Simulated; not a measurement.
Diatomic Na₂, closed-shell singlet (the spin of the measured ground state).

D_e counts from the fitted minimum to each atom's lowest state at the same level, without counterpoise. The singlet is restricted.

Correlated levels freeze the inner cores; with def2 sets outer-core shells near the valence are correlated too.

Run with an electronic-structure code (Gaussian orbitals). Values without a source in brackets are computed.

```
level               bond energy D_e (kcal/mol)
------------------  --------------------------
SVWN5/def2-TZVPP                         20.35
PBE/def2-TZVPP                           17.84
B97M-V/def2-TZVPP                        17.84
PBE0/def2-TZVPP                          15.94
BHLYP/def2-TZVPP                         15.89
wB97X-V/def2-TZVPP                       16.03
CCSD/def2-QZVPP                          17.73
CCSD(T)/def2-TZVPP                       16.94
CCSD(T)/def2-QZVPP                         ___
```

Fill in the missing entries.


- CCSD(T)/def2-QZVPP, bond energy D_e (kcal/mol): 18.55

Doubts at one or more of the structures used: a restricted determinant that unrestricted orbitals would lower (CCSD/def2-QZVPP, CCSD(T)/def2-TZVPP, CCSD(T)/def2-QZVPP).

The program is a code for electronic structure.
